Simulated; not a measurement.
fcc Ir was calculated with HSE06 (PAW).

Run with plane-wave cutoff 500 eV, 2×2×2 k mesh, Fermi–Dirac smearing 0.1 eV, cell of 108 sites, scalar-relativistic PAW data made under PBE.

**Question.** What does this level give for the vacancy formation energy and vacancy formation energy before relaxation?

**Answer.** 
- vacancy formation energy = 1.96 eV
- vacancy formation energy before relaxation = 2.20 eV

Note: the k mesh is coarse; hybrids on metals are sensitive to the k mesh and can open a false gap; energies are extrapolated to zero smearing, and mesh and cell size move such values by some hundredths of an eV or more.

Spin–orbit coupling is not included.
